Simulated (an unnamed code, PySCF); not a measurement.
Molecule: sum formula Si$_{2}$H$_{3}$Cl$_{2}$, charge 0, multiplicity 2. It need not be the lowest isomer of its formula. SMILES: [SiH3][Si](Cl)Cl
Structure (B3LYP-D3(BJ)/def2-TZVP (unnamed code) minimum search):
```xyz
7

Si    -2.1312    -0.1421     0.0656
Si     0.1286     0.0627    -0.5894
Cl     1.1597    -1.6247     0.0447
Cl     0.9461     1.7222     0.3542
H     -2.2269    -0.2843     1.5373
H     -2.8450     1.0748    -0.3812
H     -2.6910    -1.3371    -0.6042
```
Charge 0, spin multiplicity 2.


Property: enthalpy of formation at 298 K (from the atomisation energy, B3LYP-D3(BJ)/def2-TZVP harmonic zero-point and thermal terms from PySCF, and the atoms' enthalpies of formation in the G2/97 table, which holds older values for B and Si; no spin-orbit terms, and no core term in the frozen-core levels), in kJ/mol. Cores are frozen in the correlated levels unless marked. UHF or UKS for open shells. No spin-orbit coupling. Non-relativistic. The coupled-cluster limit lacks core correlation, which all-electron functionals hold. CBS(X,Y): correlation extrapolated as X^-3; Hartree-Fock from the larger set (for Q and 5 zeta extrapolated as (X+1)exp(-9√X)).

```csv
level,program,enthalpy of formation at 298 K (kJ/mol)
HF/cc-pV(T+d)Z,unnamed code,346.9
PBE-D3(BJ)/def2-TZVPD,unnamed code + dftd3,-151.3
BLYP-D3(BJ)/def2-TZVPD,unnamed code + dftd3,-111.7
revPBE-D3(BJ)/def2-TZVPD,unnamed code + dftd3,-113.2
```

Problem. What does CCSD(T)/CBS(cc-pV(Q+d)Z,cc-pV(5+d)Z) (unnamed code) give?

Solution. -145.8 kJ/mol, so revPBE-D3(BJ)/def2-TZVPD differs from it by 32.6 kJ/mol.
